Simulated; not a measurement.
A run for the program: R-B3LYP/def2-TZVPPD on CH4 (SMILES C) with ghost functions, monomers drawn apart or pushed together. Files ending in .json are basis or fitting sets from the Basis Set Exchange.

Input:
```yaml
crystal:
  periodic: [false, false, false]
  atoms:
    - {symbol: C, position_ang: [-0.06041059, -0.03157023, 2.66256651]}
    - {symbol: H, position_ang: [-0.26368168, 0.98480299, 2.32277361]}
    - {symbol: H, position_ang: [0.01701385, -0.02494765, 3.74822829]}
    - {symbol: H, position_ang: [-0.87527159, -0.69730707, 2.37568170]}
    - {symbol: H, position_ang: [0.88249728, -0.38777416, 2.24661991]}
basis:
  gaussian:
    orbitals: def2-TZVPPD.json
    ghost_atoms:
      - {symbol: F, position_ang: [-0.30930747, -0.02402792, -0.31728572]}
      - {symbol: H, position_ang: [-0.24903741, -0.01129726, 0.60755849]}
hamiltonian:
  xc: {name: B3LYP}
scf: {lower_state_search: off}
```

Output:

```
WARN dft: RAYON_NUM_THREADS=2 ignored (pool sized by the plan → 2); use --threads N
Functional definition: B3LYP
these checks for a lower state are left out or cut short: stability, starts, cluster_reference, orbital_swaps, neighbouring_geometries, increment
integrals: 0.04 GiB planned
654 factors; their error is unknown
mean field: 0.49 GiB planned
mean field evaluation 1: about -1097.5773 eV, gradient 5.0e1 eV
mean field evaluation 2: about -1095.3969 eV, gradient 5.4e1 eV
mean field evaluation 4: about -1103.1365 eV, gradient 6.9e-2 eV
mean field evaluation 8: about -1103.1250 eV, gradient 1.2e-2 eV
mean field -1103.12502115 eV, -40.5390968024 hartree, gradient 3.7e-6 eV, S^2 0.000000; 0 other end points of the search recorded, 0 dependent functions left out
reference -1103.12521256 eV, -40.5391038366 hartree; 5, 5 occupied and 157, 157 virtual orbitals, 654 factors
Total energy: -1103.12521256 eV, -40.5391038366 hartree
Checks for a lower state left out: stability, starts, cluster_reference, orbital_swaps, neighbouring_geometries, increment
```

The run converged.

Cost: very roughly 1.1 core-seconds.
